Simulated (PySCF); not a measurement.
# CH3N (methanimine) at MP2/STO-3G

What is the vertical ionisation energy of CH3N (methanimine) at MP2/STO-3G? 

The calculation is run with PySCF 2.14.0.

7 further runs of the same task are left out: 7 set aside as unsound or not needed.

## Step 1: The system as given

The species is CH3N (5 atoms), meant as a singlet with charge 0. SMILES: `C=N`. The coordinates come from a PBE0-D4/def2-TZVP relaxation.

Bond lengths: C1–N2 1.261 Å, C1–H3 1.096 Å, C1–H4 1.092 Å, N2–H5 1.021 Å. Angles: C1–N2–H5 111.0°, N2–C1–H3 124.9°, N2–C1–H4 118.8°, H3–C1–H4 116.3°.

## Step 2: A single-point energy at MP2/STO-3G

Contents of calc.py:

```python
from pyscf import gto, scf, mp

system = gto.M(
    atom='''
C     -0.037200    -0.386500     0.038000
N      0.623200     0.654300    -0.225900
H     -1.090200    -0.400600     0.342700
H      0.457500    -1.356900    -0.036200
H      0.046700     1.489800    -0.118600
''',
    basis='sto-3g',
    max_memory=1860,
    verbose=3,
    charge=0,
)

calc0 = scf.RHF(system)
calc0.conv_tol = 1e-10
calc0.kernel()
if not calc0.converged:
    calc0 = calc0.newton().run(calc0.mo_coeff, calc0.mo_occ)

pt = mp.MP2(calc0, frozen=2).run()
energy = pt.e_tot
print('Final energy', energy)
```

The run is started by

```sh
$ OMP_NUM_THREADS=1 python calc.py
```

Log:

```text
converged SCF energy = -92.8219509806737
E(RMP2) = -92.9413393338799  E_corr = -0.119388353206151
E(SCS-RMP2) = -92.9495999279725  E_corr = -0.127648947298778
Final energy -92.9413393338799
```

Run time: 0.62 s. Hardware: 1 thread of Intel Xeon Platinum 8488C (Sapphire Rapids), shared host; peak memory 0.12 GiB.

## Step 3: The doublet cation at the same level

Contents of job.py:

```python
from pyscf import gto, mp

molecule = gto.M(
    atom=[
    ('C', (-0.037200, -0.386500, 0.038000)),
    ('N', (0.623200, 0.654300, -0.225900)),
    ('H', (-1.090200, -0.400600, 0.342700)),
    ('H', (0.457500, -1.356900, -0.036200)),
    ('H', (0.046700, 1.489800, -0.118600)),
],
    basis='sto-3g',
    charge=1,
    verbose=4,
    max_memory=1860,
    spin=1,
)

mf = molecule.UHF()
mf.conv_tol = 1e-10
mf.kernel()
if not mf.converged:
    mf = mf.newton().run(mf.mo_coeff, mf.mo_occ)

pt = mp.MP2(mf, frozen=2).run()
etot = pt.e_tot
print('E(%s) = %.9f' % ('MP2', etot))
```

The run is started by

```sh
$ OMP_NUM_THREADS=1 python job.py
```

Log:

```text
PySCF version 2.14.0

[INPUT] num. atoms = 5
[INPUT] num. electrons = 15
[INPUT] charge = 1
[INPUT] spin (= nelec alpha-beta = 2S) = 1
[INPUT] symmetry False subgroup None
[INPUT] Mole.unit = angstrom
[INPUT] Symbol           X                Y                Z      unit          X                Y                Z       unit  Magmom
[INPUT]  1 C     -0.037200000000  -0.386500000000   0.038000000000 AA   -0.070297811834  -0.730379147144   0.071809592733 Bohr   0.0
[INPUT]  2 N      0.623200000000   0.654300000000  -0.225900000000 AA    1.177677320829   1.236447803303  -0.426889131539 Bohr   0.0
[INPUT]  3 H     -1.090200000000  -0.400600000000   0.342700000000 AA   -2.060179421001  -0.757024285501   0.647609142888 Bohr   0.0
[INPUT]  4 H      0.457500000000  -1.356900000000  -0.036200000000 AA    0.864549701989  -2.564169378422  -0.068408085709 Bohr   0.0
[INPUT]  5 H      0.046700000000   1.489800000000  -0.118600000000 AA    0.088250210017   2.815313980377  -0.224121518373 Bohr   0.0

nuclear repulsion = 33.0519172009663
number of shells = 9
number of NR pGTOs = 39
number of NR cGTOs = 13
basis = sto-3g
ecp = {}

[... 81 lines left out ...]
converged SCF energy = -92.5439031094007  <S^2> = 0.96810893  2S+1 = 2.2073594
[... 1 line left out ...]
******** <class 'pyscf.mp.ump2.UMP2'> ********
nocc = (np.int64(6), np.int64(5)), nmo = (11, 11)
frozen orbitals 2
E(UMP2) = -92.6347386169048  E_corr = -0.0908355075040597
E(SCS-UMP2) = -92.6395902413489  E_corr = -0.095687131948159
E_corr(same-spin) = -0.0153640119885146
E_corr(oppo-spin) = -0.0754714955155452
E(MP2) = -92.634738617
```

Wall time 0.6 s (1 thread of Intel Xeon Platinum 8488C (Sapphire Rapids), shared host); peak memory 0.12 GiB.

## Step 4: Outcome

Level: MP2/STO-3G, 2 core orbitals frozen.

```
                                                                  quantity         value
                                                singlet CH3N: total energy  -92.94134 Eh
                        singlet CH3N: dipole moment (Hartree–Fock density)        1.83 D
                         singlet CH3N: HOMO energy (Hartree–Fock orbitals)      -9.75 eV
                         singlet CH3N: LUMO energy (Hartree–Fock orbitals)       8.13 eV
                       singlet CH3N: HOMO–LUMO gap (Hartree–Fock orbitals)      17.88 eV
                 singlet CH3N: correlation energy (2 core orbitals frozen)    -119.4 mEh
                                              doublet cation: total energy  -92.63474 Eh
doublet cation: HOMO energy (Hartree–Fock orbitals) (highest over α and β)     -21.15 eV
 doublet cation: LUMO energy (Hartree–Fock orbitals) (lowest over α and β)      -5.70 eV
               doublet cation: correlation energy (2 core orbitals frozen)     -90.8 mEh
                         doublet cation: ⟨S²⟩ of the reference determinant         0.968
                        vertical ionisation energy (to the doublet cation)      8.343 eV
```

In words: The vertical ionisation energy comes to 8.34 eV (192 kcal/mol). In a minimal basis such a difference can be off by several eV, whatever the method. Mulliken charges (singlet CH3N) of the mean-field density run from -0.29 on N2 to +0.16 on H5; they depend strongly on the basis. ⟨S²⟩ (doublet cation) is 0.97 where a pure doublet has 0.75: the reference is spin-contaminated. Mulliken charges (doublet cation) of the mean-field density run from +0.04 on N2 to +0.38 on H5.
